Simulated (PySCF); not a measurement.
A species of formula C7H7F has this rotational fingerprint, computed with PBE0-D3(BJ)/def2-SVP geometry optimisation, gas phase in PySCF:

* Rotational constants: A = 3264, B = 2182, C = 1318 MHz
* Dipole components: |μa| = 0.68 D, |μb| = 0.82 D, |μc| = 0.01 D
* Inertial defect: -3.15 u·Å²
* κ: -0.11

Question: Which structure is it? (One computed conformer of each.)
A. `FC1=C[C@@H]2C=C[C@H]1C2`
B. `C#C[C@@H]1C[C@]12C[C@@H]2F`
C. `[F:1][CH2:2][c:3]1[cH:4][cH:5][cH:6][cH:7][cH:8]1` with F1–C2–C3–C4 180° (benzyl fluoride)
D. `Cc1ccccc1F`

Answer: D. It is Cc1ccccc1F, an asymmetric top. The candidates at the same level (rigid rotor, commonest isotopes):

| SMILES | A (MHz) | B (MHz) | C (MHz) | μa (D) | μb (D) | μc (D) | Δ (u·Å²) | point group | rotor |
| --- | --- | --- | --- | --- | --- | --- | --- | --- | --- |
| C#C[C@@H]1C[C@]12C[C@@H]2F | 3690 | 1389 | 1266 | 0.07 | 1.52 | 0.87 | -101.68 | C1 | asymmetric top |
| FC1=C[C@@H]2C=C[C@H]1C2 | 3903 | 2058 | 1880 | 1.29 | 0.08 | 0.19 | -106.18 | C1 | asymmetric top |
| Cc1ccccc1F | 3264 | 2182 | 1318 | 0.68 | 0.82 | 0.01 | -3.15 | near Cs | asymmetric top |
| FCc1ccccc1 | 4951 | 1463 | 1138 | 0.86 | 1.22 | 0.00 | -3.21 | Cs | asymmetric top |

`FC1=C[C@@H]2C=C[C@H]1C2` has C 43 % too high; `FCc1ccccc1` has A 52 % too high; `C#C[C@@H]1C[C@]12C[C@@H]2F` has B 36 % too low. No structure here is proved a minimum.

Timing: 4 timed runs behind this (PBE0-D3(BJ)/def2-SVP geometry optimisation; inputs of 15 atoms) took 32 to 75 s of wall time each, on one thread of Arm Neoverse V2 (where recorded). Some hosts were shared, so the times are rough.
